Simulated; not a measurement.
The same path of AlClH$_{2}$ (4 atoms, charge 0, multiplicity 1) was run twice with different band settings. Lost on the way: Al1–Cl2, Al1–H3. Made: Cl2–H3.

All numbers below come from an electronic-structure code, RKS B3LYP-D4/def2-mTZVP.

Relaxed end points:

```xyz
4
Properties=species:S:1:pos:R:3
Al 0.459 0.000 0.116
Cl 0.822 0.000 2.199
H 1.707 0.000 -0.838
H -1.041 0.000 -0.353
```

```xyz
4
Properties=species:S:1:pos:R:3
Al -0.448 0.000 -0.477
Cl 2.577 0.000 1.976
H 1.548 0.000 1.140
H -1.730 0.000 -1.514
```

Common settings: movable images 7; climbing image yes; spring 5.0 eV/Å²; optimiser quadratic models (default); force threshold 0.05 eV/Å; iteration limit 60; end points relaxed.

| run | start path |
| --- | --- |
| 1 | through a guess of the saddle point |
| 2 | straight line |

Problem. What does each run give, and how far can it be trusted?

Solution. Run 1: converged after 15 iterations, highest image 3.083 eV above the first end. Neighbouring images differ by up to 1.4 eV, so the band resolves the path poorly. A vibrational analysis at the climbing image gives one clearly imaginary mode, 792i cm⁻¹: a first-order saddle point.
Run 2: converged after 13 iterations, highest image 3.083 eV above the first end. Neighbouring images differ by up to 1.6 eV, so the band resolves the path poorly. Another band between the same ends (7 images) ends at a top of the same energy, where a vibrational analysis finds 1 clearly imaginary mode.
The orbitals stay closed-shell, which can raise the energy where a bond breaks towards radicals; this wasn't checked here.

Wall-clock times: B3LYP-D4/def2-mTZVP relaxation (2 runs, 4 atoms), 3.2 to 8.3 s each; B3LYP-D4/def2-mTZVP vibrational analysis, 6 s; B3LYP-D4/def2-mTZVP path search (2 runs, 4 atoms), 44 to 49 s each. They ran on one thread of Intel Xeon 6975P-C (Granite Rapids). The times give a sense of scale, and aren't a controlled comparison. The hosts were shared, and the program was a development build.
